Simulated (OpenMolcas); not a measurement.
# P2H2 (phosphanylidenephosphane): a chain of runs

Aim: a single-point energy (UHF/STO-3G), then the energy (CASSCF(4,4)/STO-3G), then a single-point energy (CASPT2(4,4)/STO-3G), then a single-point energy (SC-NEVPT2(4,4)/STO-3G), then the energy (MRCI(4,4)/STO-3G) of P2H2 (phosphanylidenephosphane). 

The calculation is run with OpenMolcas 26.06.

1 further run of the same task is left out (for a known fault of the program).

## Step 1: The structure to begin with

P2H2 has 4 atoms, charge 0, and is taken as a singlet. As SMILES, `P=P`. The P2–H4 distance was set to 1.754 Å, away from the relaxed value.

Bond lengths: P1–P2 2.016 Å, P1–H3 1.403 Å. Angles: P2–P1–H3 94.8°. A long bond or contact: P2–H4 1.754 Å.

## Step 2: A single-point energy at UHF/STO-3G (run 1)

step1.inp reads:

```
* H2P2 Hartree-Fock
>>> EXPORT MOLCAS_PRINT=2

&GATEWAY
  BasLib
  $CurrDir
  BasisSet
  P.STO-3G....
  P1 0.241092 -1.019662 0.317163 angstrom
  P2 0.289882 0.987508 0.140553 angstrom
  End of Basis
  BasisSet
  H.STO-3G....
  H3 1.302722 -1.083602 1.232133 angstrom
  H4 -1.037310 1.067660 -1.003410 angstrom
  End of Basis

&SEWARD

&SCF
  UHF
  Scramble
  0.25
  PrOrbitals
  1 1
```

The basis set STO-3G is read from a file made from the Basis Set Exchange's data (not shown).

Started as:

```console
$ export MOLCAS_MEM=1860
$ pymolcas step1.inp > step1.log
```

What it wrote:

```text
--- Start Module: gateway ---
[...]
--- Stop Module: gateway /rc=_RC_ALL_IS_WELL_ ---
--- Start Module: seward ---
[...]
      Basis functions           20
--- Stop Module: seward /rc=_RC_ALL_IS_WELL_ ---
--- Start Module: scf ---
[...]
       Convergence after  32 Iterations
[...]
::    Total SCF energy                               -674.8997615657
[...]
      Total spin, S                                     0.5132741078
[...]
      Total electronic charge=   32.000000
      Total            charge=   -0.000000
[...]
      Dipole Moment (debye):
      Origin of the operator (angstrom)=    0.2613   -0.0158    0.2252
                   X=  3.9604E-01               Y= -8.8031E-02               Z=  3.4829E-01           Total=  5.3469E-01
      Quadrupole Moment (debye*angstrom):
[...]
--- Stop Module: scf /rc=_RC_ALL_IS_WELL_ ---
[...]
```

It took 1.7 s on 1 thread of Arm Neoverse V2, shared host; peak memory 0.37 GiB.

## Step 3: The energy at CASSCF(4,4)/STO-3G (run 2)

step2.input reads:

```
* H2P2 CASSCF
>>> EXPORT MOLCAS_PRINT=2
&GATEWAY
BasLib=$CurrDir
BasisSet
P.STO-3G....
P1 0.241092 -1.019662 0.317163 angstrom
P2 0.289882 0.987508 0.140553 angstrom
End of Basis
BasisSet
H.STO-3G....
H3 1.302722 -1.083602 1.232133 angstrom
H4 -1.037310 1.067660 -1.003410 angstrom
End of Basis
&SEWARD
&RASSCF
FileOrb=$CurrDir/step1.UnaOrb
Spin=1
Nactel=4 0 0
Inactive=14
Ras2=4
OrbListing=Nothing
OrbAppear=Compact
```

The basis set STO-3G is read from a file made from the Basis Set Exchange's data (not shown).

Started as:

```console
$ export MOLCAS_MEM=1860
$ pymolcas step2.input > step2.log
```

What it wrote:

```text
--- Start Module: gateway ---
[...]
--- Stop Module: gateway /rc=_RC_ALL_IS_WELL_ ---
--- Start Module: seward ---
[...]
      Basis functions           20
--- Stop Module: seward /rc=_RC_ALL_IS_WELL_ ---
--- Start Module: rasscf ---
[...]
      Number of active orbitals                  4
[...]
      Spin quantum number                      0.0
[...]
      Active orbitals                            4
[...]
      Number of CSFs                            20
[...]
      Number of root(s) required                 1
[...]
      Convergence after  9 iterations
[...]
      printout of CI-coefficients larger than  0.05 for root  1
      energy=    -674.959060
      conf/sym  1111     Coeff  Weight
             1  2200  -0.91694 0.84079
             6  2020   0.33697 0.11355
            10  udud   0.05922 0.00351
            14  0202   0.19180 0.03679
            20  0022  -0.07286 0.00531
      Natural orbitals and occupation numbers for root  1
      sym 1:   1.912242   1.758699   0.241260   0.087799
      ************************************************************************************************************************
      *                                                    Final results                                                     *
[...]
::    RASSCF root number  1 Total energy:   -674.95906034
[...]
      Total electronic charge=   32.000000
      Total            charge=   -0.000000
[...]
      Dipole Moment (debye):
      Origin of the operator (angstrom)=    0.2613   -0.0158    0.2252
                   X=  3.0854E-01               Y= -3.0530E-02               Z=  2.6724E-01           Total=  4.0932E-01
      Quadrupole Moment (debye*angstrom):
[...]
--- Stop Module: rasscf /rc=_RC_ALL_IS_WELL_ ---
[...]
```

Run time: 1.3 s. Hardware: 1 thread of Arm Neoverse V2, shared host; peak memory 0.37 GiB.

## Step 4: A single-point energy at CASPT2(4,4)/STO-3G (run 3)

step3.input reads:

```
* H2P2 CASPT2
>>> EXPORT MOLCAS_PRINT=2

&GATEWAY
  BasLib=$CurrDir
  BasisSet
  P.STO-3G....
  P1 0.241092 -1.019662 0.317163 angstrom
  P2 0.289882 0.987508 0.140553 angstrom
  End of Basis
  BasisSet
  H.STO-3G....
  H3 1.302722 -1.083602 1.232133 angstrom
  H4 -1.037310 1.067660 -1.003410 angstrom
  End of Basis

&SEWARD

&RASSCF
  FileOrb=$CurrDir/step2.RasOrb
  Spin=1
  Nactel=4 0 0
  Inactive=14
  Ras2=4
  OrbListing=Nothing
  OrbAppear=Compact

&CASPT2
  Imaginary=0.1
  Frozen=10
```

The basis set STO-3G is read from a file made from the Basis Set Exchange's data (not shown).

Started as:

```console
$ export MOLCAS_MEM=1860
$ pymolcas step3.input > step3.log
```

What it wrote:

```text
--- Start Module: gateway ---
[...]
--- Stop Module: gateway /rc=_RC_ALL_IS_WELL_ ---
[...]
      Basis functions           20
[...]
--- Start Module: rasscf ---
[...]
      Number of active orbitals                  4
[...]
      Spin quantum number                      0.0
[...]
      Active orbitals                            4
[...]
      Number of CSFs                            20
[...]
      Number of root(s) required                 1
[...]
      Convergence after  4 iterations
[...]
      printout of CI-coefficients larger than  0.05 for root  1
      energy=    -674.959060
      conf/sym  1111     Coeff  Weight
             1  2200  -0.91694 0.84079
             6  2020   0.33697 0.11355
            10  udud   0.05922 0.00351
            14  0202   0.19180 0.03679
            20  0022  -0.07286 0.00531
      Natural orbitals and occupation numbers for root  1
      sym 1:   1.912242   1.758699   0.241260   0.087799
      ************************************************************************************************************************
      *                                                    Final results                                                     *
[...]
::    RASSCF root number  1 Total energy:   -674.95906034
[...]
      Total electronic charge=   32.000000
      Total            charge=   -0.000000
[...]
      Dipole Moment (debye):
      Origin of the operator (angstrom)=    0.2613   -0.0158    0.2252
                   X=  3.0854E-01               Y= -3.0570E-02               Z=  2.6725E-01           Total=  4.0933E-01
      Quadrupole Moment (debye*angstrom):
[...]
--- Stop Module: rasscf /rc=_RC_ALL_IS_WELL_ ---
[...]
      E2 (Variational):          -0.0446779225
      Total energy:            -675.0037382609
[...]
      Reference weight:           0.97164
[...]
::    CASPT2 Root  1     Total energy:   -675.00373826
[...]
```

Wall time 1.4 s (1 thread of Arm Neoverse V2, shared host); peak memory 0.37 GiB.

## Step 5: The energy at SC-NEVPT2(4,4)/STO-3G (run 4)

step4.input reads:

```
* H2P2 NEVPT2

&gateway
 baslib
 $CurrDir
 basisset
 P.STO-3G....
 P1 0.241092 -1.019662 0.317163 angstrom
 P2 0.289882 0.987508 0.140553 angstrom
 End of Basis
 basisset
 H.STO-3G....
 H3 1.302722 -1.083602 1.232133 angstrom
 H4 -1.037310 1.067660 -1.003410 angstrom
 End of Basis

&seward

&rasscf
 fileorb
 $CurrDir/step2.RasOrb
 spin
 1
 nactel
 4 0 0
 inactive
 14
 ras2
 4
 orblisting
 Nothing
 orbappear
 Compact

&caspt2
 sc-nevpt2
 frozen
 10
```

The basis set STO-3G is read from a file made from the Basis Set Exchange's data (not shown).

Started as:

```console
$ export MOLCAS_MEM=1860
$ pymolcas step4.input > step4.log
```

What it wrote:

```text
--- Start Module: gateway ---
[...]
--- Stop Module: gateway /rc=_RC_ALL_IS_WELL_ ---
[...]
      Basis functions           20
[...]
--- Start Module: rasscf ---
[...]
      Number of active orbitals                  4
[...]
      Spin quantum number                      0.0
[...]
      Active orbitals                            4
[...]
      Number of CSFs                            20
[...]
      Number of root(s) required                 1
[...]
      Convergence after  4 iterations
[...]
      printout of CI-coefficients larger than  0.05 for root  1
      energy=    -674.959060
      conf/sym  1111     Coeff  Weight
             1  2200  -0.91694 0.84079
             6  2020   0.33697 0.11355
            10  udud   0.05922 0.00351
            14  0202   0.19180 0.03679
            20  0022  -0.07286 0.00531
      Natural orbitals and occupation numbers for root  1
      sym 1:   1.912242   1.758699   0.241260   0.087799
      ************************************************************************************************************************
      *                                                    Final results                                                     *
[...]
::    RASSCF root number  1 Total energy:   -674.95906034
[...]
      Total electronic charge=   32.000000
      Total            charge=   -0.000000
[...]
      Dipole Moment (debye):
      Origin of the operator (angstrom)=    0.2613   -0.0158    0.2252
                   X=  3.0854E-01               Y= -3.0570E-02               Z=  2.6725E-01           Total=  4.0933E-01
      Quadrupole Moment (debye*angstrom):
[...]
      E2 (Variational):          -0.0440365316
[...]
      E2 (Variational):          -0.0438506963
      Total energy:            -675.0029110348
[...]
      Reference weight:           0.97265
[...]
::    SC-NEVPT2 Root  1     Total energy:   -675.00291103
[...]
```

It took 1.3 s on 1 thread of Arm Neoverse V2, shared host; peak memory 0.37 GiB.

## Step 6: A single-point energy at MRCI(4,4)/STO-3G (run 5)

step5.inp reads:

```
* H2P2 MRCI

&gateway
 baslib = $CurrDir
 basisset
 P.STO-3G....
 P1 0.241092 -1.019662 0.317163 angstrom
 P2 0.289882 0.987508 0.140553 angstrom
 End of Basis
 basisset
 H.STO-3G....
 H3 1.302722 -1.083602 1.232133 angstrom
 H4 -1.037310 1.067660 -1.003410 angstrom
 End of Basis

&seward

&rasscf
 fileorb = $CurrDir/step2.RasOrb
 spin = 1
 nactel = 4 0 0
 inactive = 14
 ras2 = 4
 orblisting = Nothing
 orbappear = Compact

&motra
 lumorb
 frozen = 10

&guga
 electrons = 12
 spin = 1
 inactive = 4
 active = 4
 ciall = 1

&mrci
 sdci
```

The basis set STO-3G is read from a file made from the Basis Set Exchange's data (not shown).

Started as:

```console
$ export MOLCAS_MEM=1860
$ pymolcas step5.inp > step5.log
```

What it wrote:

```text
[...]
      Basis functions           20
[...]
      Number of active orbitals                  4
[...]
      Spin quantum number                      0.0
[...]
      Active orbitals                            4
[...]
      Number of CSFs                            20
[...]
      Number of root(s) required                 1
[...]
      Convergence after  4 iterations
[...]
      printout of CI-coefficients larger than  0.05 for root  1
      energy=    -674.959060
      conf/sym  1111     Coeff  Weight
             1  2200  -0.91694 0.84079
             6  2020   0.33697 0.11355
            10  udud   0.05922 0.00351
            14  0202   0.19180 0.03679
            20  0022  -0.07286 0.00531
      Natural orbitals and occupation numbers for root  1
      sym 1:   1.912242   1.758699   0.241260   0.087799
      ************************************************************************************************************************
      *                                                    Final results                                                     *
[...]
::    RASSCF root number  1 Total energy:   -674.95906034
[...]
      Dipole Moment (debye):
      Origin of the operator (angstrom)=    0.2613   -0.0158    0.2252
                   X=  3.0854E-01               Y= -3.0570E-02               Z=  2.6725E-01           Total=  4.0933E-01
      Quadrupole Moment (debye*angstrom):
[...]
       (But an ACPF correction will be computed)
       USE THE DEFAULT ACPF G-VALUE GFAC=  0.16666666666666666
[...]
                      CI ENERGY:  -675.01767169
[...]
                ACPF CORRECTION:    -0.00253760
[...]
      Total electronic charge=   32.000000
      Total            charge=    0.000000
[...]
     ACPF CORRECTION:     -0.00253760
[...]
  CI State   1     Total energy:   -675.01767169     QDav:     -0.00307171     QACPF:     -0.00253760
[...]
```

It took 1.6 s on 1 thread of Arm Neoverse V2, shared host; peak memory 0.37 GiB.

## Step 7: What came out

| quantity | value |
| --- | --- |
| run 1, UHF/STO-3G: total energy | -674.89976 Eh |
| run 1, UHF/STO-3G: dipole moment | 0.53 D |
| run 1, UHF/STO-3G: HOMO energy | -6.31 eV |
| run 1, UHF/STO-3G: LUMO energy | 6.70 eV |
| run 1, UHF/STO-3G: HOMO–LUMO gap | 13.01 eV |
| run 1, UHF/STO-3G: ⟨S²⟩ | 0.777 |
| run 2, CASSCF(4,4)/STO-3G: total energy | -674.95906 Eh |
| run 2, CASSCF(4,4)/STO-3G: dipole moment (CASSCF density) | 0.41 D |
| run 3, CASPT2(4,4)/STO-3G: total energy | -675.00374 Eh |
| run 3, CASPT2(4,4)/STO-3G: dipole moment (CASSCF density) | 0.41 D |
| run 4, SC-NEVPT2(4,4)/STO-3G: total energy | -675.00291 Eh |
| run 4, SC-NEVPT2(4,4)/STO-3G: dipole moment (CASSCF density) | 0.41 D |
| run 5, MRCI(4,4)/STO-3G: total energy | -675.01767 Eh |
| run 5, MRCI(4,4)/STO-3G: dipole moment (CASSCF density) | 0.41 D |

**Reading.** ⟨S²⟩ (run 1, UHF/STO-3G) is 0.78 where a pure singlet has 0.00: the reference is spin-contaminated.
